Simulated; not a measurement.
Results of r²SCANh (PAW) for rock-salt CdO.

Run with plane-wave cutoff 600 eV, 8×8×8 k mesh, scalar-relativistic PAW data made under PBE.

Computed at the level's own relaxed cell.

Hill averages of the elastic tensor: K = 153.6 GPa, G = 55.8 GPa. Volume 12.912 Å³/atom, mean atomic mass 64.205 u.

### Question
Work out the density, the sound velocities of a polycrystal and the elastic Debye temperature at this level.

### Answer
ρ = 1.66054 × 64.205/12.912 = 8.257 g/cm³. v_l = √[(K + 4G/3)/ρ] = 5.255 km/s and v_t = √(G/ρ) = 2.600 km/s. The mean follows from 3/v_m³ = 1/v_l³ + 2/v_t³: v_m = 2.918 km/s. Θ_D = (ħ/k_B) v_m (6π²/V)^(1/3) = 76.38 K Å s/km × 2.918 × 1.6614 Å⁻¹ = 370 K, counting all atoms of the cell.

The program is an electronic-structure code.
